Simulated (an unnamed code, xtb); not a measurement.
Stretching the C1–H2 bond in CH2 (SMILES [CH2]) (multiplicity 3 held, fragments rigid). Energies count from the point at 1.078 Å.
Geometry at that point (charge 0, multiplicity 3):
```csv
atom,x (Å),y (Å),z (Å)
C,-0.0004,0.1031,0.0000
H,-0.9952,-0.3128,0.0000
H,0.9974,-0.3058,0.0000
```

R- and RO- levels are restricted; in cc, def2 and unpolarised 6-31G sets they are followed outwards from rest. U- levels take the lowest unrestricted solution at each point, which mixes spins at long bonds. Active spaces are followed from a long bond inwards. Curves can end on different states.

Frozen-core correlation.

Codes used: unnamed code (Gaussian basis) for Hartree–Fock, density functionals and correlated methods; xtb for the GFN methods. Each number belongs to the level named beside it. The GFN methods have no spin term and hold the electronic entropy of 300 K.

Energies in kcal/mol.

```json
[
 {"R (Å)": "0.863", "GFN2-xTB": "26.2", "U-PBE/cc-pVTZ": "31.5", "RO-r2SCAN/cc-pVTZ": "30.2", "CASSCF(4,4)/cc-pVTZ": "32.1", "FIC-NEVPT4(SD) on CASSCF(4,4)/cc-pVTZ": "30.5", "FIC-MRCISD+Q on CASSCF(4,4)/cc-pVTZ": "30.3"},
 {"R (Å)": "0.970", "GFN2-xTB": "4.1", "U-PBE/cc-pVTZ": "6.6", "RO-r2SCAN/cc-pVTZ": "5.9", "CASSCF(4,4)/cc-pVTZ": "6.9", "FIC-NEVPT4(SD) on CASSCF(4,4)/cc-pVTZ": "6.0", "FIC-MRCISD+Q on CASSCF(4,4)/cc-pVTZ": "5.9"},
 {"R (Å)": "1.078", "GFN2-xTB": "0.0", "U-PBE/cc-pVTZ": "0.0", "RO-r2SCAN/cc-pVTZ": "0.0", "CASSCF(4,4)/cc-pVTZ": "0.0", "FIC-NEVPT4(SD) on CASSCF(4,4)/cc-pVTZ": "0.0", "FIC-MRCISD+Q on CASSCF(4,4)/cc-pVTZ": "0.0"},
 {"R (Å)": "1.186", "GFN2-xTB": "4.7", "U-PBE/cc-pVTZ": "3.4", "RO-r2SCAN/cc-pVTZ": "4.0", "CASSCF(4,4)/cc-pVTZ": "3.1", "FIC-NEVPT4(SD) on CASSCF(4,4)/cc-pVTZ": "4.0", "FIC-MRCISD+Q on CASSCF(4,4)/cc-pVTZ": "4.1"},
 {"R (Å)": "1.294", "GFN2-xTB": "13.6", "U-PBE/cc-pVTZ": "12.0", "RO-r2SCAN/cc-pVTZ": "13.3", "CASSCF(4,4)/cc-pVTZ": "11.4", "FIC-NEVPT4(SD) on CASSCF(4,4)/cc-pVTZ": "13.3", "FIC-MRCISD+Q on CASSCF(4,4)/cc-pVTZ": "13.4"},
 {"R (Å)": "1.456", "GFN2-xTB": "29.8", "U-PBE/cc-pVTZ": "29.1", "RO-r2SCAN/cc-pVTZ": "31.2", "CASSCF(4,4)/cc-pVTZ": "27.7", "FIC-NEVPT4(SD) on CASSCF(4,4)/cc-pVTZ": "31.3", "FIC-MRCISD+Q on CASSCF(4,4)/cc-pVTZ": "31.4"},
 {"R (Å)": "1.617", "GFN2-xTB": "46.1", "U-PBE/cc-pVTZ": "47.2", "RO-r2SCAN/cc-pVTZ": "50.1", "CASSCF(4,4)/cc-pVTZ": "44.5", "FIC-NEVPT4(SD) on CASSCF(4,4)/cc-pVTZ": "49.8", "FIC-MRCISD+Q on CASSCF(4,4)/cc-pVTZ": "49.9"},
 {"R (Å)": "1.887", "GFN2-xTB": "69.3", "U-PBE/cc-pVTZ": "74.1", "RO-r2SCAN/cc-pVTZ": "78.3", "CASSCF(4,4)/cc-pVTZ": "68.2", "FIC-NEVPT4(SD) on CASSCF(4,4)/cc-pVTZ": "76.3", "FIC-MRCISD+Q on CASSCF(4,4)/cc-pVTZ": "76.4"},
 {"R (Å)": "2.156", "GFN2-xTB": "85.5", "U-PBE/cc-pVTZ": "93.7", "RO-r2SCAN/cc-pVTZ": "100.2", "CASSCF(4,4)/cc-pVTZ": "84.3", "FIC-NEVPT4(SD) on CASSCF(4,4)/cc-pVTZ": "94.7", "FIC-MRCISD+Q on CASSCF(4,4)/cc-pVTZ": "94.8"},
 {"R (Å)": "2.480", "GFN2-xTB": "96.5", "U-PBE/cc-pVTZ": "104.6", "RO-r2SCAN/cc-pVTZ": "111.5", "CASSCF(4,4)/cc-pVTZ": "95.4", "FIC-NEVPT4(SD) on CASSCF(4,4)/cc-pVTZ": "104.6", "FIC-MRCISD+Q on CASSCF(4,4)/cc-pVTZ": "104.2"},
 {"R (Å)": "2.911", "GFN2-xTB": "101.3", "U-PBE/cc-pVTZ": "109.1", "RO-r2SCAN/cc-pVTZ": "114.4", "CASSCF(4,4)/cc-pVTZ": "94.8", "FIC-NEVPT4(SD) on CASSCF(4,4)/cc-pVTZ": "105.5", "FIC-MRCISD+Q on CASSCF(4,4)/cc-pVTZ": "105.1"},
 {"R (Å)": "3.450", "GFN2-xTB": "102.6", "U-PBE/cc-pVTZ": "110.5", "RO-r2SCAN/cc-pVTZ": "115.4", "CASSCF(4,4)/cc-pVTZ": "94.5", "FIC-NEVPT4(SD) on CASSCF(4,4)/cc-pVTZ": "105.5", "FIC-MRCISD+Q on CASSCF(4,4)/cc-pVTZ": "105.1"}
]
```

Doubts at one or more of the structures used: a spin-contaminated determinant (U-PBE/cc-pVTZ); a restricted determinant that unrestricted orbitals would lower (RO-r2SCAN/cc-pVTZ).

The unnamed code is an electronic-structure program.
